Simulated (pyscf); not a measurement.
H₂Si=AsH + silylene (SiH₂) [singlet] → H₂Si=As–SiH₃, an insertion (singlet surface; As–H broken, As–Si, H–Si formed). Single points on ωB97X-D3(BJ)/def2-SVP structures (PySCF, gas phase). Correlated levels are frozen-core, on RHF or UHF. ΔMP2 is the change of the MP2 total energy from the triple- to the quadruple-zeta basis. Energies in kcal/mol from the separated reactants.

Small-basis levels: PySCF, no dispersion term, spherical d functions. AM1 to PM7: differences of heats of formation from MOPAC, which are fitted to 298 K values and so differ in kind from electronic energies by zero-point and thermal terms. GFN2-xTB: tblite. Cost: rough CPU time at the saddle relative to B3LYP/6-31G*+LANL2DZ, from one job on a shared machine.

```json
[
 {"level": "HF/6-31G*+LANL2DZ", "barrier": "13.5", "reaction energy": "-60.6", "cost": "0.1"},
 {"level": "MP2/6-31G*+LANL2DZ", "barrier": "-3.8", "reaction energy": "-67.4", "cost": "0.1"},
 {"level": "SVWN5/6-31G*+LANL2DZ", "barrier": "-25.6", "reaction energy": "-75.8", "cost": "1"},
 {"level": "PBE/6-31G*+LANL2DZ", "barrier": "-15.8", "reaction energy": "-67.6", "cost": "2"},
 {"level": "B3LYP/STO-3G", "barrier": "-3.8", "reaction energy": "-86.8", "cost": "0.8"},
 {"level": "B3LYP/3-21G", "barrier": "-5.1", "reaction energy": "-55.3", "cost": "1"},
 {"level": "B3LYP/LANL2DZ", "barrier": "-3.2", "reaction energy": "-57.9", "cost": "0.7"},
 {"level": "M06-2X/6-31G*+LANL2DZ", "barrier": "-8.0", "reaction energy": "-66.4", "cost": "2"},
 {"level": "PBE/def2-SVP", "barrier": "-16.5", "reaction energy": "-66.4", "cost": "2"},
 {"level": "B3LYP/def2-SVP", "barrier": "-6.8", "reaction energy": "-61.4", "cost": "2"},
  {"level": "GFN2-xTB", "barrier": "-0.1", "reaction energy": "-57.9", "cost": "–"},
  {"level": "PM7", "barrier": "-1.6", "reaction energy": "-94.2", "cost": "–"},
 {"level": "CCSD(T)/def2-TZVPP + ΔMP2(QZVPP)", "barrier": "-8.6", "reaction energy": "-66.5", "cost": "–"}
]
```

Against the last row the barrier runs from -17.0 (SVWN5/6-31G*+LANL2DZ) to +22.1 kcal/mol (HF/6-31G*+LANL2DZ). CCSD(T)/def2-TZVPP + ΔMP2(QZVPP) has limits of its own. On the reactant side the descent ends in an adduct with a H–Si contact, 11.9 kcal/mol under the separated species and 1.8 kcal/mol under the saddle at ωB97X-D3(BJ)/def2-TZVP. On the product side the descent ends in another geometry of the same product molecule, 1.2 kcal/mol over the lowest minimum found and 63.7 kcal/mol under the saddle at ωB97X-D3(BJ)/def2-TZVP. At CCSD(T) the saddle lies under the separated reactants, which points to a path from their complex (located at ωB97X-D3(BJ) alone). What is counted as formed (H–Si) is already present as a longer contact in the reactant adduct; forming that adduct is a step of its own. One saddle was located; it need not be the lowest between these sides. The CCSD(T) − MP2 part came from the unnamed code, without density fitting, on the same reference. The frozen core leaves the outer d or s,p core shells of the metals and heavy elements correlated in the MP2 and CC values, and def2-TZVPP describes them poorly, which can shift differences by a few kcal/mol. In the def2 sets elements up to Kr have no core potential.
